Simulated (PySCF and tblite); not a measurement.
Computed ¹H and ¹³C shifts (ppm) of 4 molecules with 5 carbons each, averaged over conformers at 298.15 K: GIAO mPW1PW91/pcSseg-1 (IEF-PCM, chloroform) on GFN2-xTB geometries, unscaled, against TMS (¹H), TMS (¹³C) at the same level; H on other atoms than carbon is left out (PySCF, tblite).

P. ¹H: 4.19 (4H), 2.45 (4H) ¹³C: 217.1 (1C), 74.1 (2C), 48.7 (2C)
Q. ¹H: 9.84 (1H), 1.08 (9H) ¹³C: 217.3 (1C), 46.1 (1C), 24.8 (3C)
R. ¹H: 2.52 (2H), 1.61 (2H), 1.33 (2H), 1.03 (3H) ¹³C: 182.2 (1C), 36.3 (1C), 31.1 (1C), 26.6 (1C), 16.3 (1C)
S. ¹H: 8.98 (2H), 8.18 (1H), 7.66 (2H) ¹³C: 156.7 (2C), 144.2 (1C), 130.4 (2C)

The molecules:
1. C₅H₅N, SMILES c1ccncc1
2. C5H8O2, SMILES O=C1CCOCC1
3. C₅H₁₀O, SMILES CC(C)(C)C=O
4. C₅H₁₀O₂, SMILES CCCCC(=O)O

(1) Which spectrum belongs to which molecule?

Unscaled shifts at such levels can be off by 15 ppm or more for ¹³C and 0.8 ppm for ¹H.

For scale, the study of c1ccncc1 took 26 s on 1 thread of Arm Neoverse V1, on a host shared with other jobs (rough), launched as `OMP_NUM_THREADS=1 python ens_run.py task.json out`.

## Answers

(1) P is 2; Q is 3; R is 4; S is 1.

Assigned:
1. [cH:1]1[cH:2][cH:3][n:4][cH:5][cH:6]1: ¹³C: 156.7 (C3/C5), 144.2 (C1), 130.4 (C2/C6) ppm.
2. [O:1]=[C:2]1[CH2:3][CH2:4][O:5][CH2:6][CH2:7]1: ¹³C: 217.1 (C2), 74.1 (C4/C6), 48.7 (C3/C7) ppm.
3. [CH3:1][C:2]([CH3:3])([CH3:4])[CH:5]=[O:6]: ¹³C: 217.3 (C5), 46.1 (C2), 24.8 (C1/C3/C4) ppm.
4. [CH3:1][CH2:2][CH2:3][CH2:4][C:5](=[O:6])[OH:7]: ¹³C: 182.2 (C5), 36.3 (C4), 31.1 (C3), 26.6 (C2), 16.3 (C1) ppm.
